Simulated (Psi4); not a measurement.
**C3H6O (cyclopropanol): BLYP/6-31G(d) (spherical functions)**

What is the energy change on altering one bond length of C3H6O (cyclopropanol) at BLYP/6-31G* (spherical functions)? 

The results are computed with Psi4 1.11.

1 further run of the same task is left out (set aside as unsound or not needed).

### Step 1. The molecule

The species is C3H6O (10 atoms), meant as a singlet with charge 0. SMILES: `OC1CC1`. The coordinates come from a PBE0-D4/def2-TZVP relaxation. This is one conformer, not always the lowest.

Bond lengths: O1–C2 1.393 Å, C2–C3 1.496 Å, C2–C4 1.484 Å, C3–C4 1.506 Å, O1–H5 0.961 Å, C2–H6 1.088 Å, C3–H7 1.083 Å, C3–H8 1.083 Å, C4–H9 1.082 Å, C4–H10 1.083 Å. Some angles: O1–C2–C3 119.4°, O1–C2–C4 116.1°, C3–C2–C4 60.7°, C2–C3–C4 59.2°, C2–C4–C3 60.0°, O1–C2–H6 114.9°, C3–C2–H6 117.6°, C4–C2–H6 117.5°, C2–O1–H5 108.1°, C2–C3–H7 118.7°.

### Step 2. Energy and gradient at BLYP/6-31G(d) (spherical functions)

File run.py:

```python
import psi4

psi4.set_memory('2200 MB')
psi4.set_num_threads(1)
psi4.core.set_output_file('output.dat', False)

m = psi4.geometry("""
0 1
O
C 1 1.392826
C 2 1.495909 1 119.36647
C 2 1.483732 1 116.07874 3 69.55942
H 1 0.961015 2 108.14363 4 144.36298
H 2 1.088155 1 114.89536 5 -73.03926
H 3 1.083082 2 118.72315 6 0.57106
H 3 1.083104 7 115.17944 2 -145.45977
H 4 1.082464 2 118.6671 6 -0.90071
H 4 1.08254 9 115.25007 2 144.06542
symmetry c1
""")

psi4.set_options({
    'basis': '6-31G*',
    'puream': True,
    'e_convergence': 1e-09,
    'd_convergence': 1e-08,
    'scf_type': 'pk',
    'dft_radial_points': 99,
    'dft_spherical_points': 590,
})

e_tot = psi4.gradient('blyp')
print('gradient / Eh bohr^-1')
print(e_tot.np.round(6))
```

Started as:

```
python run.py
```

output.dat:

```text
[...]
  Running in c1 symmetry.
[...]
  Nuclear repulsion =  124.895449479665828
[...]
  Multiplicity = 1
[...]
  Nalpha       = 16
  Nbeta        = 16
[...]
    Number of basis functions: 68
[...]
   @RKS iter   1:  -192.57624815090495    1.39731e-01   1.35164e-02 DIIS/ADIIS
[...]
   @RKS iter  12:  -193.00745916377454   -2.30216e-12   6.53262e-09 DIIS
[...]
    Orbital Energies [Eh]
    ---------------------
    Doubly Occupied:
       1A    -18.783623     2A     -9.958896     3A     -9.907610
       4A     -9.907024     5A     -0.925789     6A     -0.756107
       7A     -0.534141     8A     -0.520489     9A     -0.462424
      10A     -0.423485    11A     -0.372205    12A     -0.323135
      13A     -0.310017    14A     -0.270492    15A     -0.229085
      16A     -0.200159
[...]
  @RKS Final Energy:  -193.00745916377454
   => Energetics <=
    Nuclear Repulsion Energy =            124.8954494796658281
    One-Electron Energy =                -508.5617970669166539
    Two-Electron Energy =                 217.7553159897291835
    DFT Exchange-Correlation Energy =     -27.0964275662529062
    Empirical Dispersion Energy =           0.0000000000000000
    VV10 Nonlocal Energy =                  0.0000000000000000
    Total Energy =                       -193.0074591637745414
[...]
 Multipole Moments:
 ------------------------------------------------------------------------------------
     Multipole            Electronic (a.u.)      Nuclear  (a.u.)        Total (a.u.)
 ------------------------------------------------------------------------------------
 L = 1.  Multiply by 2.5417464519 to convert [e a0] to [Debye]
 Dipole X            :         -0.4414014           -0.0545808           -0.4959822
 Dipole Y            :          0.9255528           -1.0812945           -0.1557417
 Dipole Z            :         -2.0838739            2.3063093            0.2224354
 Magnitude           :                                                    0.5654479
[...]
  -Total Gradient:
     Atom            X                  Y                   Z
    ------   -----------------  -----------------  -----------------
       1       -0.018044024683    -0.005518060561     0.013261684972
       2        0.008199805162    -0.008707107071    -0.000617185508
       3        0.005882162558     0.010749411169    -0.005436871834
       4       -0.012651662440    -0.000959446053    -0.003097903105
       5        0.017288433925     0.004560318913     0.005304259517
       6        0.004150306349    -0.006539915203    -0.004006598504
       7        0.003757811401     0.001599075397    -0.006660908925
       8        0.000765265322     0.006451739212     0.003394114525
       9       -0.003331805698    -0.003561994900    -0.005875071843
      10       -0.006019837702     0.001927203873     0.003729676020
[...]
```

The script printed:

```text
gradient / Eh bohr^-1
[[-0.018044 -0.005518  0.013262]
 [ 0.0082   -0.008707 -0.000617]
 [ 0.005882  0.010749 -0.005437]
 [-0.012652 -0.000959 -0.003098]
 [ 0.017288  0.00456   0.005304]
 [ 0.00415  -0.00654  -0.004007]
 [ 0.003758  0.001599 -0.006661]
 [ 0.000765  0.006452  0.003394]
 [-0.003332 -0.003562 -0.005875]
 [-0.00602   0.001927  0.00373 ]]
```

Run time: 13 s. Hardware: 1 thread of Intel Xeon 6975P-C (Granite Rapids), shared host; peak memory 1.3 GiB.

### Step 3. The distorted shape: the energy at BLYP/6-31G(d) (spherical functions)

File job.inp:

```
memory 2.2 GB

molecule {
  O
  C 1 1.392826
  C 2 1.495909 1 119.36647
  C 2 1.483732 1 116.07874 3 69.55942
  H 1 0.961015 2 108.14363 4 144.36298
  H 2 1.2514 1 114.89535 5 -73.03928
  H 3 1.083082 2 118.72315 6 0.57108
  H 3 1.083104 7 115.17944 2 -145.45977
  H 4 1.082464 2 118.6671 6 -0.90068
  H 4 1.08254 9 115.25007 2 144.06542
  symmetry c1
  no_reorient
  no_com
}

set basis 6-31G*
set puream true
set e_convergence 1e-09
set d_convergence 1e-08
set scf_type pk
set dft_radial_points 99
set dft_spherical_points 590

e_tot, wfn = energy('blyp', return_wfn=True)
```

Started as:

```
psi4 job.inp job.out -n 1
```

job.out:

```text
[...]
  Running in c1 symmetry.
[...]
  Nuclear repulsion =  124.194795477728150
[...]
  Multiplicity = 1
[...]
  Nalpha       = 16
  Nbeta        = 16
[...]
    Number of basis functions: 68
[...]
   @RKS iter   1:  -192.55538577356711    1.14747e-01   1.36871e-02 ADIIS/DIIS
[...]
   @RKS iter  12:  -192.99819044952088   -9.66338e-13   9.34385e-09 DIIS
[...]
    Orbital Energies [Eh]
    ---------------------
    Doubly Occupied:
       1A    -18.788689     2A     -9.973735     3A     -9.909974
       4A     -9.909081     5A     -0.929033     6A     -0.757145
       7A     -0.534471     8A     -0.515989     9A     -0.454105
      10A     -0.422113    11A     -0.368219    12A     -0.321147
      13A     -0.311152    14A     -0.272941    15A     -0.230083
      16A     -0.201911
[...]
  @RKS Final Energy:  -192.99819044952088
   => Energetics <=
    Nuclear Repulsion Energy =            124.1947954777281495
    One-Electron Energy =                -507.1486077415451632
    Two-Electron Energy =                 216.9986668330492989
    DFT Exchange-Correlation Energy =     -27.0430450187532010
    Empirical Dispersion Energy =           0.0000000000000000
    VV10 Nonlocal Energy =                  0.0000000000000000
    Total Energy =                       -192.9981904495208767
[...]
 Multipole Moments:
 ------------------------------------------------------------------------------------
     Multipole            Electronic (a.u.)      Nuclear  (a.u.)        Total (a.u.)
 ------------------------------------------------------------------------------------
 L = 1.  Multiply by 2.5417464519 to convert [e a0] to [Debye]
 Dipole X            :         -0.3332465           -0.1207608           -0.4540073
 Dipole Y            :          0.7503501           -0.9760274           -0.2256773
 Dipole Z            :         -2.1772068            2.3640146            0.1868077
 Magnitude           :                                                    0.5403240
[...]
```

Run time: 9.9 s. Hardware: 1 thread of Intel Xeon 6975P-C (Granite Rapids), shared host; peak memory 1.3 GiB.

### Step 4. Outcome

At BLYP/6-31G* (spherical functions):

| quantity | value |
| --- | --- |
| first shape: total energy | -193.00746 Eh |
| first shape: dipole moment | 1.44 D |
| first shape: HOMO energy | -5.45 eV |
| first shape: LUMO energy | 1.61 eV |
| first shape: HOMO–LUMO gap | 7.06 eV |
| first shape: largest force on an atom | 1.186 eV/Å |
| distorted shape: total energy | -192.99819 Eh |
| distorted shape: dipole moment | 1.37 D |
| distorted shape: HOMO energy | -5.49 eV |
| distorted shape: LUMO energy | 1.44 eV |
| distorted shape: HOMO–LUMO gap | 6.94 eV |
| energy change with the C2–H6 bond stretched from 1.088 to 1.251 Å | 0.252 eV |

With the C2–H6 bond stretched from 1.088 to 1.251 Å the energy rises by 0.25 eV (24.3 kJ/mol). The first shape isn't relaxed at this level, so the change isn't measured from a minimum. The largest force (first shape) is 1.19 eV/Å: the shape isn't a stationary point for this species at this level.
